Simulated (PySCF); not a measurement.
## Identify the compound

An unknown has the formula C₅H₈O. Its calculated NMR data are:

1H NMR (400 MHz, computed): δ 6.97 (m, 1H), 6.61 (m, 1H), 5.99 (m, 1H), 2.48 (q, 2H), 1.16 (t, 3H).

13C{1H} NMR (computed): δ 202.5 (C), 140.6 (CH), 136.9 (CH2), 41.8 (CH2), 9.7 (CH3).

Calculated, not measured (PySCF 2.14): geometry: GFN2-xTB, σ from GIAO-PBE0/pcSseg-1. Relativity neglected, isolated molecule, fast rotation and ring inversion assumed for equivalent nuclei, single conformer.

Scale: TMS for 1H (31.72 ppm), 13C (186.93 ppm) (reference shieldings calculated alike).

Question: Which candidate is it?
A. C=CC(=O)CC
B. C1C[C@@H]2O[C@@H]2C1
C. C1=COCCC1

Answer: A. 

Rings plus π bonds: 2 (no ring in the answer). 5 carbon signals for 5 carbons: no two carbons are equivalent. Carbon types of the structure: 1 × C, 1 × CH, 2 × CH2, 1 × CH3, which accounts for all hydrogens. δC 202.5: ketone carbonyl carbon; low-lying n→π* states of the double bond to the heteroatom give a large paramagnetic term (-266 ppm). δC 140.6: α carbon of a C=C–C=O unit; the olefinic region. δC 136.9: β carbon of a C=C–C=O unit; conjugation with the carbonyl draws π density from the β position. δC 41.8: sp3 CH2 α to a carbonyl; α to the electron-withdrawing carbonyl group. δH 6.61: hydrogen on an α carbon of a C=C–C=O unit; olefinic region.

The others: C1C[C@@H]2O[C@@H]2C1 would give 3 carbon signals, not 5; C1=COCCC1 has carbons computed at 152.3, 104.3, 68.1, 25.7, 24.2, with a different DEPT pattern.

Shifts are as computed. Against solution values, carbons near 30 ppm lie about +3 ppm off and those near 130 ppm about +5 ppm. Of 1211 compounds with measured shifts, 218 miss one by over three times the rms of a fit or turn the order of signals round; such compounds aren't used in these exercises. Multiplicities follow the n + 1 count of equivalent neighbours, as no J values were calculated; m marks all less simple cases, F and P coupling included.

Cost: 3 timed runs behind this (PBE0/pcSseg-1 NMR shielding; inputs of 14 atoms) took 10 to 12 s of wall time each, on one thread (processor not recorded).
